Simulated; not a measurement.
Two isomers of C5H8: A = `C=C1CCC1`, B = `C#CCCC`.

Program: an electronic-structure code. Geometries: PBE0-D4/def2-TZVP. ΔE: electronic, gas phase. CCSD(T)/CBS is the MP2 limit (def2-TZVPP, def2-QZVPP) plus CCSD(T) − MP2 in def2-TZVPP, frozen cores. DFT in def2-TZVPP. B3LYP here is the variant with VWN-RPA as its local correlation; programs differ in this. Each species was taken in one conformer, which may not be the lowest.

A:

```xyz
13

C    -0.865   -1.430   -1.073
C    -0.359   -0.515   -0.265
C     0.879   -0.451    0.599
C     0.768    1.092    0.540
C    -0.676    0.937    0.004
H    -0.415   -2.413   -1.165
H    -1.745   -1.228   -1.675
H     1.787   -0.916    0.213
H     0.693   -0.835    1.607
H     1.435    1.517   -0.211
H     0.895    1.636    1.476
H    -0.977    1.552   -0.846
H    -1.421    1.053    0.798
```

B:

```xyz
13

C    -1.5004    2.2122    1.4034
C    -1.1911    1.2009    0.8350
C    -0.7859   -0.0119    0.1464
C     0.7103   -0.0551   -0.1654
C     1.1047   -1.3320   -0.8841
H    -1.7804    3.1065    1.9074
H    -1.3577   -0.1036   -0.7842
H    -1.0585   -0.8795    0.7584
H     1.2690    0.0422    0.7698
H     0.9702    0.8175   -0.7713
H     2.1746   -1.3501   -1.1005
H     0.8730   -2.2142   -0.2807
H     0.5722   -1.4327   -1.8341
```

Which is lower in electronic energy at CCSD(T)/CBS, and by how much? (An estimate is asked.)

The program gave: A, by 23.5 kJ/mol.

Give E(B) − E(A) in kJ/mol with CCSD(T)/def2-SVP, B2PLYP, B3LYP, r2SCAN-D4, B3LYP-D4, LDA (SPW92), CCSD/def2-TZVPP. (Best estimate.)

The program gave: CCSD(T)/def2-SVP 30.2, B2PLYP 19.0, B3LYP 22.3, r2SCAN-D4 36.1, B3LYP-D4 26.8, LDA (SPW92) 60.9, CCSD/def2-TZVPP 25.1. None reverses the order clearly.

Does the order hold for the free energy at 298.15 K (harmonic terms from PBE0-D4)? (An estimate is asked.)

The calculation gave: Yes: G(B) − G(A) = +15.6 kJ/mol, for one conformer each.

Largest T1 diagnostic: 0.010.

From r2SCAN to r2SCAN0 (25 % exact exchange), in def2-TZVPP and without D4, E(B) − E(A) moves by +4.4 kJ/mol. At CCSD(T), def2-SVP lies +6.6 kJ/mol from the extrapolated value and def2-TZVPP +2.3 kJ/mol.

Wall times of runs on species here (13 atoms): PBE0-D4/def2-TZVPP single point (2 runs), 2 to 2.7 s each; r2SCAN-D4/def2-TZVPP single point (2 runs), 3.1 to 4.6 s each; CCSD(T)/def2-SVP single point (2 runs), 3.4 to 6 s each; MP2/def2-QZVPP single point (2 runs), 23 to 27 s each; CCSD(T)/def2-TZVPP single point (2 runs), 94 s to 2.9 min each; PBE0-D4/def2-TZVP vibrational analysis (2 runs), 2.5 to 2.6 min each. They ran on 4 threads of Arm Neoverse V1 or Intel Xeon Platinum 8375C. The hosts were shared with other jobs. The program was a development build.
